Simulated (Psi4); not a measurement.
# doublet [C2H8N2]+ at 3 levels

We compute a comparison of 3 runs (UB3LYP/6-31G*, UBHLYP/6-31G*, UBLYP/6-31G*) of doublet [C2H8N2]+. 

The calculation is run with Psi4 1.11.

### 1 The structure to begin with

[C2H8N2]+ has 12 atoms, charge +1, and is taken as a doublet. SMILES of the parent species: `CN(C)N`. The shape is that of a PBE0-D4/def2-TZVP optimisation. This is one conformer, not always the lowest. That shape belongs to the parent species and isn't relaxed for this state.

Bond lengths: C1–N2 1.444 Å, N2–C3 1.443 Å, N2–N4 1.411 Å, C1–H5 1.092 Å, C1–H6 1.107 Å, C1–H7 1.092 Å, C3–H8 1.092 Å, C3–H9 1.089 Å, C3–H10 1.105 Å, N4–H11 1.024 Å, N4–H12 1.013 Å. Some angles: C1–N2–C3 111.9°, C1–N2–N4 112.6°, C3–N2–N4 109.0°, N2–C1–H5 110.0°, N2–C1–H6 112.3°, N2–C1–H7 109.8°, N2–C3–H8 109.5°, N2–C3–H9 109.1°, N2–C3–H10 112.6°, N2–N4–H11 110.5°.

### 2 The energy at UB3LYP/6-31G(d) (spherical functions) (run 1)

job.json reads:

```json
{
 "schema_name": "qcschema_input",
 "schema_version": 1,
 "molecule": {
  "schema_name": "qcschema_molecule",
  "schema_version": 2,
  "symbols": ["C", "N", "C", "N", "H", "H", "H", "H", "H", "H", "H", "H"],
  "geometry": [-1.80049326, -1.51019353, -0.09023442, -0.10264992, 0.38722378, 0.89157279, 2.51135153, -0.3043215, 0.53896879, -0.51629207, 2.79044518, -0.18672384, -1.43418875, -3.32484084, 0.82337257, -1.59668629, -1.76732856, -2.15578067, -3.75327954, -0.97211291, 0.30588997, 2.88659445, -2.08890326, 1.50531804, 3.71096857, 1.16337209, 1.34121422, 3.01577613, -0.53917666, -1.4745344, -0.82053798, 2.63681045, -2.09081188, -2.10050618, 3.52902574, 0.59172994],
  "molecular_charge": 1,
  "molecular_multiplicity": 2,
  "fix_symmetry": "c1"
 },
 "driver": "energy",
 "model": {
  "method": "b3lyp",
  "basis": "6-31G*"
 },
 "keywords": {
  "reference": "uks",
  "puream": true,
  "e_convergence": 1e-09,
  "d_convergence": 1e-08,
  "scf_type": "pk",
  "dft_radial_points": 99,
  "dft_spherical_points": 590,
  "maxiter": 100,
  "scf_properties": ["MAYER_INDICES", "DIPOLE", "WIBERG_LOWDIN_INDICES"]
 }
}
```

Started as:

```bash
psi4 --qcschema job.json -n 1 --memory 2200MB
```

stdout:

```text
[...]
  Running in c1 symmetry.
[...]
  Nuclear repulsion =  139.810453690144044
[...]
  Multiplicity = 2
[...]
  Nalpha       = 17
  Nbeta        = 16
[...]
    Number of basis functions: 72
[...]
   @UKS iter   1:  -189.95719141612457    1.54494e-02   9.27328e-03 DIIS/ADIIS
[...]
   @UKS iter  16:  -190.16545970087037   -7.10543e-13   2.54996e-09 DIIS
[...]
   @S^2 Observed:                7.535918545E-01
[...]
  @UKS Final Energy:  -190.16545970087037
   => Energetics <=
    Nuclear Repulsion Energy =            139.8104536901440440
    One-Electron Energy =                -524.3875832744715808
    Two-Electron Energy =                 216.5544523451067960
    DFT Exchange-Correlation Energy =     -22.1427824616496665
    Empirical Dispersion Energy =           0.0000000000000000
    VV10 Nonlocal Energy =                  0.0000000000000000
    Total Energy =                       -190.1654597008703718
  UHF NO Occupations:
  HONO-2 :   15  A 1.9996472
  HONO-1 :   16  A 1.9991807
[...]
 Multipole Moments:
 ------------------------------------------------------------------------------------
     Multipole            Electronic (a.u.)      Nuclear  (a.u.)        Total (a.u.)
 ------------------------------------------------------------------------------------
 L = 1.  Multiply by 2.5417464519 to convert [e a0] to [Debye]
 Dipole X            :         -0.4069039           -0.0294765           -0.4363804
 Dipole Y            :          1.7379886           -2.0905573           -0.3525687
 Dipole Z            :          1.0191360           -1.5037139           -0.4845778
 Magnitude           :                                                    0.7413152
[...]
```

The result, in JSON:

```text
{
 "driver": "energy",
 "model": {
  "method": "b3lyp",
  "basis": "6-31G*"
 },
 "success": true,
 "return_result": -190.16545970087037,
 "properties": {
  "calcinfo_nbasis": 72,
  "calcinfo_nmo": 72,
  "calcinfo_nalpha": 17,
  "calcinfo_nbeta": 16,
  "calcinfo_natom": 12,
  "nuclear_repulsion_energy": 139.81045369014404,
  "return_energy": -190.16545970087037,
  "scf_one_electron_energy": -524.3875832744716,
  "scf_two_electron_energy": 216.5544523451068,
  "scf_xc_energy": -22.142782461649666,
  "scf_dipole_moment": [-0.43638041449460474, -0.35256865908868806, -0.48457783297619117],
  "scf_total_energy": -190.16545970087037,
  "scf_iterations": 16
 }
}
```

Wall time 27 s (1 thread of Intel Xeon 6975P-C (Granite Rapids), shared host); peak memory 1.6 GiB.

### 3 Energy and gradient at UBHLYP/6-31G(d) (spherical functions) (run 2)

calc.inp reads:

```
memory 2.2 GB

molecule mol {
  1 2
  C     -0.952780    -0.799160    -0.047750
  N     -0.054320     0.204910     0.471800
  C      1.328950    -0.161040     0.285210
  N     -0.273210     1.476640    -0.098810
  H     -0.758940    -1.759430     0.435710
  H     -0.844930    -0.935230    -1.140790
  H     -1.986150    -0.514420     0.161870
  H      1.527520    -1.105400     0.796580
  H      1.963760     0.615630     0.709740
  H      1.595880    -0.285320    -0.780290
  H     -0.434210     1.395340    -1.106410
  H     -1.111540     1.867480     0.313130
  symmetry c1
}

set {
  basis 6-31G*
  reference uks
  puream true
  e_convergence 1e-09
  d_convergence 1e-08
  scf_type pk
  dft_radial_points 99
  dft_spherical_points 590
  maxiter 100
}

e, wfn = gradient("bhhlyp", return_wfn=True)
oeprop(wfn, "MULLIKEN_CHARGES", "QUADRUPOLE", "WIBERG_LOWDIN_INDICES", title="BHHLYP")
```

Started as:

```bash
psi4 calc.inp calc.out -n 1
```

calc.out:

```text
[...]
  Running in c1 symmetry.
[...]
  Nuclear repulsion =  139.810453614986670
[...]
  Multiplicity = 2
[...]
  Nalpha       = 17
  Nbeta        = 16
[...]
    Number of basis functions: 72
[...]
   @UKS iter   1:  -189.91962607600101   -1.33711e-01   6.94307e-03 ADIIS/DIIS
[...]
   @UKS iter  17:  -190.04231174153958   -9.66338e-13   3.47844e-09 DIIS
[...]
   @S^2 Observed:                7.563232552E-01
[...]
  @UKS Final Energy:  -190.04231174153958
   => Energetics <=
    Nuclear Repulsion Energy =            139.8104536149866703
    One-Electron Energy =                -524.2272520867327330
    Two-Electron Energy =                 208.5537495648023878
    DFT Exchange-Correlation Energy =     -14.1792628345958942
    Empirical Dispersion Energy =           0.0000000000000000
    VV10 Nonlocal Energy =                  0.0000000000000000
    Total Energy =                       -190.0423117415395780
  UHF NO Occupations:
  HONO-2 :   15  A 1.9992938
  HONO-1 :   16  A 1.9986836
[...]
  Mulliken Charges: (a.u.)
   Center  Symbol    Alpha    Beta     Spin     Total
       1     C     3.18814  3.21911 -0.03097 -0.40725
       2     N     3.94538  3.09647  0.84892 -0.04185
       3     C     3.17092  3.21725 -0.04632 -0.38817
       4     N     3.78430  3.79996 -0.01566 -0.58426
       5     H     0.36982  0.36737  0.00245  0.26281
       6     H     0.40209  0.32936  0.07273  0.26855
       7     H     0.37439  0.36491  0.00948  0.26070
       8     H     0.37603  0.36710  0.00893  0.25688
       9     H     0.36393  0.35244  0.01150  0.28363
      10     H     0.40514  0.32534  0.07980  0.26952
      11     H     0.32144  0.26906  0.05239  0.40950
[...]
```

It took 29 s on 1 thread of Intel Xeon 6975P-C (Granite Rapids), shared host; peak memory 1.6 GiB.

### 4 Energy and gradient at UBLYP/6-31G(d) (spherical functions) (run 3)

calc.py reads:

```python
import psi4

psi4.set_memory(2200000000)
psi4.set_num_threads(1)
psi4.set_output_file('run.log', False)

geom = psi4.geometry("""
1 2
C     -0.952780    -0.799160    -0.047750
N     -0.054320     0.204910     0.471800
C      1.328950    -0.161040     0.285210
N     -0.273210     1.476640    -0.098810
H     -0.758940    -1.759430     0.435710
H     -0.844930    -0.935230    -1.140790
H     -1.986150    -0.514420     0.161870
H      1.527520    -1.105400     0.796580
H      1.963760     0.615630     0.709740
H      1.595880    -0.285320    -0.780290
H     -0.434210     1.395340    -1.106410
H     -1.111540     1.867480     0.313130
symmetry c1
""")

psi4.set_options({
    'reference': 'uks',
    'puream': True,
    'e_convergence': 1e-09,
    'd_convergence': 1e-08,
    'scf_type': 'pk',
    'dft_radial_points': 99,
    'dft_spherical_points': 590,
    'maxiter': 100,
})

e, wfn = psi4.gradient("blyp/6-31G*", molecule=geom, return_wfn=True)
print('gradient / Eh bohr^-1')
print(e.np.round(6))
print(f'energy = {wfn.energy():.10f} Eh')
for k, v in sorted(psi4.core.scalar_variables().items()):
    print(f'{k:45s} {v:18.10f}')
```

Started as:

```bash
python calc.py
```

run.log:

```text
[...]
  Running in c1 symmetry.
[...]
  Nuclear repulsion =  139.810453614986670
[...]
  Multiplicity = 2
[...]
  Nalpha       = 17
  Nbeta        = 16
[...]
    Number of basis functions: 72
[...]
   @UKS iter   1:  -189.74640104559353    1.59166e-01   1.15179e-02 DIIS/ADIIS
[...]
   @UKS iter  16:  -190.07639496264389   -1.56319e-12   7.60738e-09 DIIS
[...]
   @S^2 Observed:                7.519240109E-01
[...]
  @UKS Final Energy:  -190.07639496264389
   => Energetics <=
    Nuclear Repulsion Energy =            139.8104536149866703
    One-Electron Energy =                -524.4578225361663044
    Two-Electron Energy =                 221.8463614227608787
    DFT Exchange-Correlation Energy =     -27.2753874642251226
    Empirical Dispersion Energy =           0.0000000000000000
    VV10 Nonlocal Energy =                  0.0000000000000000
    Total Energy =                       -190.0763949626438887
  UHF NO Occupations:
  HONO-2 :   15  A 1.9998312
  HONO-1 :   16  A 1.9995544
[...]
 Multipole Moments:
 ------------------------------------------------------------------------------------
     Multipole            Electronic (a.u.)      Nuclear  (a.u.)        Total (a.u.)
 ------------------------------------------------------------------------------------
 L = 1.  Multiply by 2.5417464519 to convert [e a0] to [Debye]
 Dipole X            :         -0.3961576           -0.0294765           -0.4256341
 Dipole Y            :          1.8764490           -2.0905573           -0.2141084
 Dipole Z            :          0.9922578           -1.5037139           -0.5114560
 Magnitude           :                                                    0.6989950
[...]
```

The script printed:

```text
gradient / Eh bohr^-1
[[ 0.03421   0.02533  -0.023565]
 [-0.023198 -0.009827  0.059362]
 [-0.019903  0.00092  -0.02096 ]
 [ 0.006206 -0.004694 -0.023228]
 [-0.000438  0.004125 -0.002706]
 [-0.004847 -0.006071  0.000722]
 [ 0.008076 -0.000479  0.000405]
 [-0.000426  0.006905 -0.001154]
 [-0.004272 -0.005252 -0.000838]
 [ 0.002826 -0.000697  0.005164]
 [-0.014366 -0.005678  0.011083]
 [ 0.016129 -0.00458  -0.004287]]
energy = -190.0763949626 Eh
CURRENT ENERGY                                   -190.0763949626
CURRENT REFERENCE ENERGY                         -190.0763949626
DD SOLVATION ENERGY                                 0.0000000000
DFT FUNCTIONAL TOTAL ENERGY                      -190.0763949626
DFT TOTAL ENERGY                                 -190.0763949626
DFT VV10 ENERGY                                     0.0000000000
DFT XC ENERGY                                     -27.2753874642
GRID ELECTRONS ALPHA                               17.0000001654
GRID ELECTRONS BETA                                16.0000001832
GRID ELECTRONS TOTAL                               33.0000003487
NUCLEAR REPULSION ENERGY                          139.8104536150
ONE-ELECTRON ENERGY                              -524.4578225362
PCM POLARIZATION ENERGY                             0.0000000000
PE ENERGY                                           0.0000000000
SCF ITERATION ENERGY                             -190.0763949626
SCF ITERATIONS                                     16.0000000000
SCF TOTAL ENERGY                                 -190.0763949626
TWO-ELECTRON ENERGY                               221.8463614228
XC GRID RADIAL POINTS                              99.0000000000
XC GRID SPHERICAL POINTS                          590.0000000000
XC GRID TOTAL POINTS                           654289.0000000000
```

Wall time 27 s (1 thread of Intel Xeon 6975P-C (Granite Rapids), shared host); peak memory 1.6 GiB.

### 5 Overview of the runs

```
run                                level      task  energy (Eh)  HOMO energy (eV)  LUMO energy (eV)   ⟨S²⟩  wall time
  1  UB3LYP/6-31G* (spherical functions)    energy  -190.165460            -13.49            -11.12  0.754       27 s
  2  UBHLYP/6-31G* (spherical functions)  gradient  -190.042312            -15.26             -9.42  0.756       29 s
  3   UBLYP/6-31G* (spherical functions)  gradient  -190.076395            -12.29            -11.75  0.752       27 s
```

### 6 Results

```
                                 quantity          value
                      run 3: total energy  -190.07639 Eh
run 3: HOMO energy (highest over α and β)      -12.29 eV
 run 3: LUMO energy (lowest over α and β)      -11.75 eV
                              run 3: ⟨S²⟩          0.752
          run 3: largest force on an atom     3.316 eV/Å
```

In words: Totals of different functionals can't be ranked against each other. All runs together took 83 s, the longest 29 s.
